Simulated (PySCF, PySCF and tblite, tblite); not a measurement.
# C₃H₈S₂: a path driven as rotation about a bond, and NMR exchange

Aim: the barrier and rate of rotation about a bond in C₃H₈S₂ (`CC(C)SS`), and what it does to NMR lines.

Computed with tblite 0.8.0 (tight binding) and PySCF 2.14.0 (DFT, with response routines of our own); each step states its level. Atoms count from 0 throughout.

## Step 1: The molecule as given

13 atoms, charge 0, multiplicity 1; geometry from: force field or distance geometry start.

Bonds of the start (Å): C0–C1 1.52, C0–H5 1.09, C0–H6 1.10, C0–H7 1.10, C1–C2 1.54, C1–H8 1.08, C1–S3 1.84, C2–H10 1.10, C2–H11 1.09, C2–H9 1.09, S3–S4 2.07, S4–H12 1.34.

## Step 2: GFN2-xTB relaxation, start minimum

The job: settings as JSON, then the geometry in Å.

```
{"job": {"xc": "GFN2-xTB", "basis": "xTB", "kind": "relax"}, "charge": 0, "multiplicity": 1}
C     -1.342200     0.501800     0.426300
C     -0.391600    -0.065600    -0.616000
C      0.398300    -1.265400    -0.049600
S      0.737100     1.228100    -1.289100
S      1.835700     1.861400     0.340700
H     -0.844300     0.828300     1.336400
H     -2.083300    -0.251700     0.718000
H     -1.903100     1.360100     0.026100
H     -0.972500    -0.423000    -1.459600
H      1.071100    -1.674400    -0.796800
H     -0.305800    -2.065300     0.227600
H      0.961900    -1.007800     0.843100
H      2.834300     0.974000     0.298200
```

Started as:

```sh
> OMP_NUM_THREADS=1 python ens_run.py task.json out
```

The driver reads the study from task.json and runs its stages one after another.

The log of the run:

```text
step      E/eV     max force
  0    -462.82588    1.172
  1    -462.85465    0.449
  2    -462.86718    0.337
  3    -462.87503    0.246
  4    -462.88015    0.191
  5    -462.88361    0.143
  6    -462.88520    0.103
  7    -462.88627    0.113
  8    -462.88735    0.117
  9    -462.88831    0.094
 10    -462.88899    0.069
 11    -462.88946    0.070
 12    -462.88993    0.087
 13    -462.89053    0.096
 14    -462.89110    0.078
 15    -462.89149    0.047
 16    -462.89174    0.036
 17    -462.89195    0.043
 18    -462.89209    0.039
 19    -462.89217    0.020
 20    -462.89220    0.015
 21    -462.89222    0.013
 22    -462.89225    0.018
 23    -462.89227    0.016
 24    -462.89229    0.009
 25    -462.89230    0.009
 26    -462.89231    0.015
 27    -462.89233    0.020
 28    -462.89235    0.021
 29    -462.89239    0.020
 30    -462.89243    0.015
 31    -462.89246    0.011
 32    -462.89248    0.013
 33    -462.89249    0.012
 34    -462.89250    0.009
 35    -462.89252    0.009
 36    -462.89253    0.010
 37    -462.89255    0.014
 38    -462.89256    0.010
 39    -462.89256    0.006
 40    -462.89257    0.006
 41    -462.89257    0.008
 42    -462.89258    0.010
 43    -462.89259    0.008
 44    -462.89260    0.006
 45    -462.89260    0.006
 46    -462.89261    0.007
 47    -462.89261    0.007
 48    -462.89262    0.005
 49    -462.89262    0.006
 50    -462.89263    0.005
 51    -462.89263    0.003
```

Relaxing gained 0.067 eV and moved the atoms by 0.05 Å on average (rms).

## Step 3: Relaxed scan, rotation

The job: settings as JSON, then the geometry in Å.

```
{"job": {"xc": "GFN2-xTB", "basis": "xTB", "coordinate": [["t", [1, 3, 4, 12], 1.0]], "kind": "drive"}, "charge": 0, "multiplicity": 1}
C     -1.354993     0.503345     0.426321
C     -0.404799    -0.093613    -0.594132
C      0.383248    -1.269404    -0.047976
S      0.732661     1.208588    -1.247677
S      1.782280     1.787472     0.396747
H     -0.801931     0.859886     1.294145
H     -2.067951    -0.249572     0.756581
H     -1.902599     1.339535    -0.002550
H     -0.945303    -0.383785    -1.498755
H      1.073545    -1.652223    -0.796865
H     -0.296847    -2.069035     0.238665
H      0.948860    -0.969835     0.833284
H      2.849442     0.989128     0.247489
```

The log of the run:

```text
point  coordinate     E/eV
  0    109.200     -462.87768
  1    124.100     -462.84305
  2    139.100     -462.80243
  3    154.200     -462.76932
  4    169.300     -462.74836
  5    184.500     -462.74353
  6    199.600     -462.76005
  7    214.700     -462.78672
  8    229.800     -462.82593
  9    244.800     -462.86434
 10    259.500     -462.88837
 11    274.300     -462.88620
```

The highest point is number 5, 3.1 kcal/mol above the first.

## Step 4: Nudged elastic band, leg 1

Changed since step 3:

```diff
@@ -1,2 +1,2 @@
-{"job": {"xc": "GFN2-xTB", "basis": "xTB", "coordinate": [["t", [1, 3, 4, 12], 1.0]], "kind": "drive"}, "charge": 0, "multiplicity": 1}
+{"job": {"xc": "GFN2-xTB", "basis": "xTB", "kind": "neb"}, "charge": 0, "multiplicity": 1}
 C     -1.354993     0.503345     0.426321
```

The log of the run:

```text
image   E - E0 / eV
  0       0.0000
  1       0.0484
  2       0.1239
  3       0.1475
  4       0.1028
  5       0.0324
  6      -0.0000
```

The highest point is number 3, 3.4 kcal/mol above the first.

## Step 5: Saddle search, leg 1

The job: settings as JSON, then the geometry in Å.

```
{"job": {"xc": "GFN2-xTB", "basis": "xTB", "kind": "saddle"}, "charge": 0, "multiplicity": 1}
C     -1.309229     0.535168     0.412717
C     -0.382518    -0.143289    -0.578548
C      0.251395    -1.409174    -0.027503
S      0.916009     1.005568    -1.178426
S      2.070510     1.228639     0.541609
H     -0.765701     0.824969     1.310411
H     -2.104804    -0.151909     0.698266
H     -1.762418     1.422580    -0.023954
H     -0.922141    -0.362708    -1.503891
H      0.941716    -1.834506    -0.752867
H     -0.518275    -2.143727     0.200603
H      0.800013    -1.188128     0.886555
H      2.785442     2.216517     0.015029
```

The log of the run:

```text
step      E/eV     max force
  0    -462.74508   0.0555
  1    -462.74614   0.1351
  2    -462.74537   0.0351
  3    -462.74610   0.0581
  4    -462.74551   0.2018
  5    -462.74580   0.0917
  6    -462.74595   0.0652
  7    -462.74610   0.0699
  8    -462.74638   0.0768
  9    -462.74697   0.0354
 10    -462.74700   0.0632
 11    -462.74711   0.0014
lowest wavenumbers (cm-1): -196.5 74.1 152.8 209.7 234.2 301.2
```

Point group Cs; 1 imaginary mode, 196i cm⁻¹, carried by H12. Steps downhill from it reached both ends.

## Step 6: Shieldings, start: PBE0/pcSseg-1

The job: settings as JSON, then the geometry in Å.

```
{"job": {"kind": "nmr", "xc": "PBE0", "basis": "pcSseg-1", "pop": false}, "charge": 0, "multiplicity": 1}
C     -1.354993     0.503345     0.426321
C     -0.404799    -0.093613    -0.594132
C      0.383248    -1.269404    -0.047976
S      0.732661     1.208588    -1.247677
S      1.782280     1.787472     0.396747
H     -0.801931     0.859886     1.294145
H     -2.067951    -0.249572     0.756581
H     -1.902599     1.339535    -0.002550
H     -0.945303    -0.383785    -1.498755
H      1.073545    -1.652223    -0.796865
H     -0.296847    -2.069035     0.238665
H      0.948860    -0.969835     0.833284
H      2.849442     0.989128     0.247489
```

The log of the run:

```text
coarse grid: 11472 points
cycle   1  E = -914.9821699420  dE =  3.800e-01  |g| = 3.277e-01  |ddm| = 3.183e+00
cycle   2  E = -914.9840344867  dE = -1.865e-03  |g| = 3.288e-01  |ddm| = 5.889e-01
cycle   3  E = -915.0118403799  dE = -2.781e-02  |g| = 3.690e-02  |ddm| = 2.893e-01
cycle   4  E = -915.0121210202  dE = -2.806e-04  |g| = 2.046e-02  |ddm| = 6.966e-02
cycle   5  E = -915.0122227956  dE = -1.018e-04  |g| = 4.291e-03  |ddm| = 2.284e-02
cycle   6  E = -915.0122272479  dE = -4.452e-06  |g| = 8.833e-04  |ddm| = 4.959e-03
final grid: 100096 points
cycle   7  E = -915.0467410352  dE = -2.683e-05  |g| = 8.065e-03  |ddm| = 2.464e-02
cycle   8  E = -915.0467302901  dE =  1.075e-05  |g| = 1.019e-02  |ddm| = 1.654e-02
cycle   9  E = -915.0467568801  dE = -2.659e-05  |g| = 9.768e-04  |ddm| = 1.027e-02
cycle  10  E = -915.0467571132  dE = -2.331e-07  |g| = 1.749e-04  |ddm| = 1.095e-03
cycle  11  E = -915.0467571198  dE = -6.639e-09  |g| = 4.129e-05  |ddm| = 1.655e-04
cycle  12  E = -915.0467571202  dE = -3.452e-10  |g| = 1.674e-05  |ddm| = 6.722e-05
converged SCF energy = -915.0467571202

GIAO shielding tensors (ppm)
atom      isotropic    diamagn.    paramagn.     s11        s22        s33       span
  0 C      163.934     247.410     -83.476    138.565    164.772    188.464     49.899
  1 C      141.622     248.674    -107.052    123.835    137.858    163.171     39.336
  2 C      164.446     248.024     -83.578    140.490    163.622    189.224     48.734
  3 S      430.604    1055.496    -624.892    245.537    405.341    640.933    395.396
  4 S      629.949    1055.329    -425.379    479.548    594.822    815.477    335.929
  5 H       29.934      29.803       0.131     25.618     30.887     33.296      7.678
  6 H       30.669      29.781       0.887     25.567     28.258     38.181     12.613
  7 H       30.489      29.559       0.930     25.660     28.065     37.741     12.081
  8 H       29.204      31.407      -2.202     25.714     26.282     35.617      9.903
  9 H       30.586      30.180       0.407     25.871     27.982     37.906     12.034
 10 H       30.541      30.074       0.467     25.647     28.090     37.887     12.240
 11 H       30.030      30.687      -0.656     25.874     30.879     33.338      7.463
 12 H       28.953      29.488      -0.534     19.996     25.957     40.907     20.911
```

It took 11 s on 1 thread of Arm Neoverse V1, shared host; peak memory 0.7 GiB.

In short: HOMO -6.92 eV, LUMO -0.38 eV; dipole 2.10 D.

## Step 7: Shieldings, saddle of leg 1: PBE0/pcSseg-1

The job: settings as JSON, then the geometry in Å.

```
{"job": {"kind": "nmr", "xc": "PBE0", "basis": "pcSseg-1", "pop": false}, "charge": 0, "multiplicity": 1}
C     -1.285161     0.533172     0.415892
C     -0.374553    -0.158414    -0.582907
C      0.247632    -1.430338    -0.035008
S      0.921430     0.991027    -1.182550
S      1.942853     1.380214     0.592238
H     -0.735578     0.776856     1.323634
H     -2.112138    -0.123885     0.677939
H     -1.688200     1.452034    -0.004339
H     -0.920211    -0.372188    -1.506934
H      0.912933    -1.879346    -0.769232
H     -0.533578    -2.146148     0.213155
H      0.818547    -1.214544     0.866593
H      2.806022     2.191562    -0.008481
```

The log of the run:

```text
coarse grid: 11472 points
cycle   1  E = -914.9718499217  dE =  3.671e-01  |g| = 3.252e-01  |ddm| = 3.164e+00
cycle   2  E = -914.9740961595  dE = -2.246e-03  |g| = 3.238e-01  |ddm| = 5.504e-01
cycle   3  E = -915.0007194124  dE = -2.662e-02  |g| = 3.931e-02  |ddm| = 2.841e-01
cycle   4  E = -915.0010494666  dE = -3.301e-04  |g| = 1.999e-02  |ddm| = 6.869e-02
cycle   5  E = -915.0011427455  dE = -9.328e-05  |g| = 4.305e-03  |ddm| = 2.119e-02
cycle   6  E = -915.0011472208  dE = -4.475e-06  |g| = 7.498e-04  |ddm| = 4.534e-03
final grid: 100096 points
cycle   7  E = -915.0357457942  dE = -2.868e-05  |g| = 8.126e-03  |ddm| = 2.607e-02
cycle   8  E = -915.0357363733  dE =  9.421e-06  |g| = 1.002e-02  |ddm| = 1.635e-02
cycle   9  E = -915.0357618707  dE = -2.550e-05  |g| = 9.994e-04  |ddm| = 9.991e-03
cycle  10  E = -915.0357621197  dE = -2.490e-07  |g| = 1.663e-04  |ddm| = 1.159e-03
cycle  11  E = -915.0357621257  dE = -6.055e-09  |g| = 3.821e-05  |ddm| = 1.425e-04
cycle  12  E = -915.0357621260  dE = -3.206e-10  |g| = 8.401e-06  |ddm| = 4.160e-05
converged SCF energy = -915.0357621260

GIAO shielding tensors (ppm)
atom      isotropic    diamagn.    paramagn.     s11        s22        s33       span
  0 C      161.898     247.483     -85.585    136.567    161.213    187.914     51.347
  1 C      142.519     247.530    -105.011    126.117    141.038    160.401     34.284
  2 C      161.899     247.483     -85.584    136.565    161.217    187.914     51.349
  3 S      402.864    1055.665    -652.801    269.718    388.906    549.966    280.248
  4 S      643.400    1055.479    -412.078    522.704    552.218    855.279    332.575
  5 H       30.009      29.722       0.287     25.378     31.152     33.496      8.118
  6 H       30.480      29.627       0.853     25.577     28.064     37.798     12.221
  7 H       30.208      29.370       0.839     25.575     28.066     36.985     11.410
  8 H       28.858      30.827      -1.969     25.374     25.779     35.422     10.048
  9 H       30.209      29.370       0.838     25.574     28.068     36.985     11.411
 10 H       30.480      29.627       0.852     25.578     28.063     37.798     12.220
 11 H       30.009      29.723       0.287     25.379     31.151     33.497      8.118
 12 H       30.449      29.870       0.579     21.685     26.987     42.675     20.990
```

It took 16 s on 1 thread of Arm Neoverse V1, shared host; peak memory 0.72 GiB.

In short: HOMO -5.88 eV, LUMO -0.74 eV; dipole 1.01 D.

The fields below are evaluated on a grid from the run's orbitals.

Frontier orbitals at PBE0/pcSseg-1, with the share of their density that lies nearest to each atom:

```csv
orbital,energy (eV),lies on
HOMO,-5.88,S3 51 %; S4 36 %
LUMO,-0.74,"S3, S4 about 43 % each; H12 6 %"
```

ELF in a plane through or near 5 of the atoms.

Ten even steps from ' ' (0.00) to '@' (1.00):
```
                                                        
                                                        
                                                        
                          ..----..                      
                        ..++%%%%==                      
                ..      ..++%%%%++==++==                
            ::==++--      ==**::++@@@@@@==              
          ..--++##**--    ==--##--@@@@@@++              
        **########%%**    --**==++@@@@%%::              
      --@@@@@@##..::##::..--++**--                      
      --@@@@@@%%..::##::  --++**--                      
        ++########%%**    --**==**@@@@%%::              
          ..--++##**--    ==--@@==@@@@@@++              
            ::==++--      ==**--**@@@@@@==              
                ..      ..**%%%%++--++==                
                        ..**%%%%==                      
                          ..----..                      
                                                        
                                                        
                                                        
```
The map spans 12.3 Å across and 9.5 Å up, centred on the molecule. Atoms in the plane (x, y in Å): C0 (0.7, 1.3), C2 (0.7, -1.3), H6 (1.7, 1.3), H10 (1.7, -1.3), H12 (-3.6, 0.0).

On the surface of density 0.002 e/bohr³ the electrostatic potential runs from -0.96 V near S3 to 1.33 V near H12.

## Step 8: Kinetics and line shapes

The job: settings as JSON, then the geometry in Å.

```
{"job": {"smiles": "CC(C)SS", "charge": 0, "mult": 1, "motion": "rotation", "what": "dichalcogenide", "atoms": [3, 4], "drives": [{"terms": [["t", [1, 3, 4, 12], 1.0]], "by": 180, "n": 12}], "study": "path", "level": {"kind": "nmr", "xc": "PBE0", "basis": "pcSseg-1"}, "fields": [100, 270, 700], "first": 2, "seed": 119, "kind": "path"}, "charge": 0, "multiplicity": 1}
C     -1.354993     0.503345     0.426321
C     -0.404799    -0.093613    -0.594132
C      0.383248    -1.269404    -0.047976
S      0.732661     1.208588    -1.247677
S      1.782280     1.787472     0.396747
H     -0.801931     0.859886     1.294145
H     -2.067951    -0.249572     0.756581
H     -1.902599     1.339535    -0.002550
H     -0.945303    -0.383785    -1.498755
H      1.073545    -1.652223    -0.796865
H     -0.296847    -2.069035     0.238665
H      0.948860    -0.969835     0.833284
H      2.849442     0.989128     0.247489
```

The log of the run:

```text
stationary points (kcal/mol above the start)
  n  kind          group   xTB      DFT    lowest mode
  0  minimum      C1       0.00     0.00      72.1
  1  saddle       Cs       3.36     6.96    -196.5
  2  minimum      C1      -0.00     0.00      72.7

GFN2-xTB energies: T/K, barrier G, reaction G (kcal/mol), k forward, k back (1/s)
 150.00     3.16     0.00   7.89e+07   8.01e+07
 200.00     3.19     0.01   1.36e+09   1.38e+09
 250.00     3.24     0.01   7.61e+09    7.7e+09
 298.15     3.31     0.01   2.33e+10   2.36e+10
 350.00     3.39     0.01   5.54e+10   5.61e+10
 400.00     3.49     0.01   1.04e+11   1.05e+11
 500.00     3.71     0.01   2.49e+11   2.52e+11

PBE0/pcSseg-1 + D3(BJ) energies: T/K, barrier G, reaction G (kcal/mol), k forward, k back (1/s)
 150.00     6.76     0.00        442        449
 200.00     6.80     0.01   1.56e+05   1.59e+05
 250.00     6.85     0.01   5.37e+06   5.45e+06
 298.15     6.91     0.01   5.32e+07   5.39e+07
 350.00     7.00     0.01   3.11e+08   3.15e+08
 400.00     7.09     0.01   1.11e+09   1.12e+09
 500.00     7.31     0.01   6.62e+09   6.69e+09
```

Barriers by level (kcal/mol; entropies in cal/(mol K)). Zero-point and thermal terms come from xTB in every row. ΔG‡ leaves symmetry out; the rate counts one path; effective ΔG‡, where given, is the barrier that would give that rate by Eyring's equation alone:

```csv
level,ΔE‡,with zero-point,ΔH‡,ΔS‡,ΔG‡ (298 K),ΔE of reaction,k at 298 K (1/s),effective ΔG‡
GFN2-xTB,3.36,3.13,2.86,-1.5,3.31,0.00,2.3e+10,3.31
PBE0/pcSseg-1 + D3(BJ),6.96,6.74,6.46,-1.5,6.91,0.00,5.3e+07,6.91
```

Sites that the driver pairs across this motion, and where their lines would merge (no couplings; faster rotations or exchange between molecules can average them sooner):

```csv
nucleus,sites: shielding (ppm),proton frequency (MHz),spread (Hz),coalescence (K),lines at 298 K
¹³C,C0: 163.9; C2: 164.4,100,13,134,1
¹³C,C0: 163.9; C2: 164.4,270,35,140,1
¹³C,C0: 163.9; C2: 164.4,700,90,145,1
```

## Step 9: Shieldings, start: BLYP/pcSseg-1

The job: settings as JSON, then the geometry in Å.

```
{"job": {"kind": "nmr", "xc": "BLYP", "basis": "pcSseg-1", "pop": false}, "charge": 0, "multiplicity": 1}
C     -1.354993     0.503345     0.426321
C     -0.404799    -0.093613    -0.594132
C      0.383248    -1.269404    -0.047976
S      0.732661     1.208588    -1.247677
S      1.782280     1.787472     0.396747
H     -0.801931     0.859886     1.294145
H     -2.067951    -0.249572     0.756581
H     -1.902599     1.339535    -0.002550
H     -0.945303    -0.383785    -1.498755
H      1.073545    -1.652223    -0.796865
H     -0.296847    -2.069035     0.238665
H      0.948860    -0.969835     0.833284
H      2.849442     0.989128     0.247489
```

The log of the run:

```text
coarse grid: 11472 points
cycle   1  E = -915.2743340925  dE =  2.876e-01  |g| = 5.171e-01  |ddm| = 3.241e+00
cycle   2  E = -915.1732246364  dE =  1.011e-01  |g| = 7.950e-01  |ddm| = 1.225e+00
cycle   3  E = -915.3446786179  dE = -1.715e-01  |g| = 1.123e-01  |ddm| = 8.386e-01
cycle   4  E = -915.3478636282  dE = -3.185e-03  |g| = 4.193e-02  |ddm| = 1.936e-01
cycle   5  E = -915.3482624939  dE = -3.989e-04  |g| = 9.300e-03  |ddm| = 4.256e-02
cycle   6  E = -915.3482829797  dE = -2.049e-05  |g| = 2.906e-03  |ddm| = 1.540e-02
cycle   7  E = -915.3482849064  dE = -1.927e-06  |g| = 1.491e-03  |ddm| = 5.824e-03
final grid: 100096 points
cycle   8  E = -915.3955331584  dE = -2.563e-05  |g| = 9.277e-03  |ddm| = 2.382e-02
cycle   9  E = -915.3954866967  dE =  4.646e-05  |g| = 1.582e-02  |ddm| = 2.385e-02
cycle  10  E = -915.3955543284  dE = -6.763e-05  |g| = 1.982e-03  |ddm| = 1.822e-02
cycle  11  E = -915.3955554463  dE = -1.118e-06  |g| = 2.670e-04  |ddm| = 2.694e-03
cycle  12  E = -915.3955554639  dE = -1.756e-08  |g| = 5.572e-05  |ddm| = 3.784e-04
cycle  13  E = -915.3955554648  dE = -9.031e-10  |g| = 1.337e-05  |ddm| = 1.090e-04
converged SCF energy = -915.3955554648

GIAO shielding tensors (ppm)
atom      isotropic    diamagn.    paramagn.     s11        s22        s33       span
  0 C      153.863     246.172     -92.309    126.950    154.733    179.907     52.957
  1 C      127.656     248.133    -120.477    109.146    124.276    149.545     40.399
  2 C      154.614     246.790     -92.176    129.189    153.676    180.976     51.787
  3 S      359.502    1056.169    -696.667    165.212    345.147    568.148    402.936
  4 S      577.109    1055.820    -478.711    411.992    551.153    768.183    356.191
  5 H       29.947      30.378      -0.431     26.026     30.877     32.936      6.909
  6 H       30.718      29.981       0.737     25.938     28.631     37.584     11.647
  7 H       30.588      29.708       0.880     26.141     28.363     37.260     11.119
  8 H       29.233      31.422      -2.190     26.162     26.635     34.901      8.740
  9 H       30.666      30.368       0.298     26.333     28.216     37.449     11.116
 10 H       30.591      30.264       0.327     26.049     28.472     37.253     11.205
 11 H       29.989      31.240      -1.252     26.167     30.902     32.897      6.730
 12 H       29.157      30.003      -0.845     20.173     26.611     40.687     20.514
```

Wall time 17 s (1 thread of Arm Neoverse V1, shared host); peak memory 0.58 GiB.

This run: HOMO -5.48 eV, LUMO -1.21 eV; dipole 1.89 D.

(Continued in part 2 of 2.)
